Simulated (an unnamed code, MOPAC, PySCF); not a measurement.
Dimer: C2H4 (SMILES C=C) (first 6 atoms) with C2H4 (SMILES C=C); geometry from B3LYP-D3(BJ)/def2-TZVP.
(charge 0, multiplicity 1):
```xyz
12

C      0.7226     0.1054     0.5433
C     -0.5615    -0.2180     0.4987
H      1.3121     0.2184    -0.3585
H      1.2377     0.2709     1.4817
H     -1.1537    -0.3316     1.3985
H     -1.0740    -0.3826    -0.4415
C     -0.2415     0.6980     4.2529
C      0.0812    -0.5859     4.3049
H     -0.3414     1.2242     3.3113
H     -0.4193     1.2765     5.1515
H      0.1804    -1.1095     5.2482
H      0.2595    -1.1671     3.4083
```

Counterpoise-corrected where a basis set is named; no monomer relaxation. Rows marked so take none.

Correlated levels freeze the cores. CBS: X⁻³ extrapolation of the correlation energy, Hartree–Fock from the larger set. Rows in 3-21G, 6-31G*, STO-3G carry no dispersion term and start afresh at each structure (6-31G* with six Cartesian d functions). MP2/6-31G* freezes PySCF's default core. The state that AM1, PM7 reach isn't checked; PM7 holds dispersion and hydrogen-bond terms.

Codes used: unnamed code (Gaussian orbitals); MOPAC for AM1, PM7 (differences of heats of formation); PySCF for 3-21G rows, 6-31G* rows, STO-3G rows, the dispersion terms. Each number belongs to the level named beside it.

Other levels give for the interaction energy: PBE/def2-TZVPPD -15.6; B3LYP/def2-TZVPPD 18.1; B3LYP-D3(BJ)/def2-TZVPPD -65.8; wB97M-V/def2-TZVPPD -55.0; MP2/CBS(aug-cc-pVDZ, aug-cc-pVTZ) + ΔCCSD(T)/aug-cc-pVDZ -63.5 meV.

Common cheap choices:

| level | interaction energy (meV) | less -63.5 (MP2/CBS(aug-cc-pVDZ, aug-cc-pVTZ) + ΔCCSD(T)/aug-cc-pVDZ) |
|---|---|---|
| AM1 | -4.7 | 58.8 |
| PM7 | -46.5 | 16.9 |
| HF/STO-3G (no counterpoise) | 25.4 | 88.8 |
| B3LYP/3-21G (no counterpoise) | -34.2 | 29.3 |
| B3LYP/6-31G* | 15.2 | 78.7 |
| B3LYP/6-31G* (no counterpoise) | -21.4 | 42.1 |
| M06-2X/6-31G* (no counterpoise) | -88.0 | -24.5 |
| MP2/6-31G* | -7.1 | 56.4 |

The unnamed code is a quantum-chemistry and plane-wave program.
